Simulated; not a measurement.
Calculated with an electronic-structure code (gas phase, PBE0-D4/def2-TZVP geometries, no zero-point term in ΔE). CCSD(T)/CBS is the MP2 limit (def2-TZVPP, def2-QZVPP) plus CCSD(T) − MP2 in def2-TZVPP, frozen cores. This one scheme is used for every species. Functionals use def2-TZVPP. B3LYP here is the variant with VWN-RPA as its local correlation; programs differ in this. HSE06 is defined as in plane-wave codes. One conformer a species, not always the lowest.

Reaction (substitution at a C–O bond): `C=C=CCO` + H–F → `C=C=CCF` + H₂O

| level | ΔE (kcal/mol) | difference from CCSD(T)/CBS |
| --- | --- | --- |
| LDA (SPW92) | 0.3 | 0.2 |
| PBE-D4 | -0.5 | -0.6 |
| revPBE-D4 | 0.0 | -0.1 |
| BLYP-D4 | -1.5 | -1.6 |
| r2SCAN-D4 | -1.1 | -1.2 |
| B97M-V | -1.7 | -1.8 |
| PBE0-D4 | -0.2 | -0.3 |
| B3LYP-D4 | -1.2 | -1.3 |
| r2SCANh-D4 | -0.9 | -1.0 |
| r2SCAN0-D4 | -0.6 | -0.7 |
| HSE06-D4 | -0.2 | -0.3 |
| BHLYP-D4 | -1.3 | -1.4 |
| CAM-B3LYP-D4 | -1.5 | -1.6 |
| ωB97X-V | -1.1 | -1.2 |
| B2PLYP | -1.0 | -1.1 |
| PBE-QIDH | 0.3 | 0.2 |
| PBE | -0.9 | -1.0 |
| revPBE | -1.3 | -1.4 |
| BLYP | -2.4 | -2.5 |
| r2SCAN | -1.2 | -1.3 |
| PBE0 | -0.6 | -0.7 |
| B3LYP | -1.9 | -2.0 |
| r2SCAN0 | -0.8 | -0.9 |
| HSE06 | -0.5 | -0.6 |
| BHLYP | -1.7 | -1.8 |
| CAM-B3LYP | -1.8 | -1.9 |
| LC-ωPBE | -1.0 | -1.1 |
| RPA@PBE/def2-TZVPP | -0.5 | -0.6 |
| HF/def2-SVP | -1.8 | -1.9 |
| MP2/def2-SVP | 1.1 | 1.0 |
| CCSD/def2-SVP | 0.0 | -0.1 |
| CCSD(T)/def2-SVP | 0.3 | 0.2 |
| HF/def2-TZVPP | -2.3 | -2.4 |
| SCS-MP2/def2-TZVPP | 0.1 | 0.0 |
| CCSD/def2-TZVPP | -0.2 | -0.3 |
| MP2/def2-QZVPP | 1.0 | 0.9 |
| SCS-MP2/def2-QZVPP | 0.1 | 0.0 |
| HF/CBS(def2) | -2.4 | -2.5 |
| MP2/CBS(def2) | 1.0 | 0.9 |
| CCSD/CBS(def2) | -0.2 | -0.3 |
| CCSD(T)/CBS | 0.1 | 0 |

Largest T1 diagnostic among the species: 0.012.

In def2-TZVPP, CCSD(T) changes the Hartree–Fock value by +2.4 kcal/mol (the triples alone add +0.3 kcal/mol) and MP2 changes it by +3.4 kcal/mol. Leaving LDA and LC-ωPBE aside and taking each functional with its dispersion term where it has one, the values spread over 2.0 kcal/mol, from B97M-V to PBE-QIDH. LDA lies +1.2 kcal/mol from PBE without D4.

CCSD(T)/CBS has its own doubt, a few kJ/mol and more with outer-core shells, so smaller differences from it don't rank the levels.

Wall-clock times of runs on species here (2 to 11 atoms): BLYP-D4/def2-TZVPP single point (4 runs), 0.15 to 1.5 s each on 2 to 4 threads; BHLYP-D4/def2-TZVPP single point (4 runs), 0.2 to 2.1 s each on 2 to 4 threads; B3LYP-D4/def2-TZVPP single point (4 runs), 0.25 to 3.2 s each on 2 to 4 threads; LC-wPBE/def2-TZVPP single point (2 runs), 1.7 to 1.9 s each on 4 threads; B97M-V/def2-TZVPP single point (4 runs), 0.45 to 7 s each on 2 to 4 threads; CCSD(T)/def2-TZVPP single point (4 runs), 0.25 s to 1.7 min each on 2 to 4 threads. The processor wasn't recorded. The program was a development build.
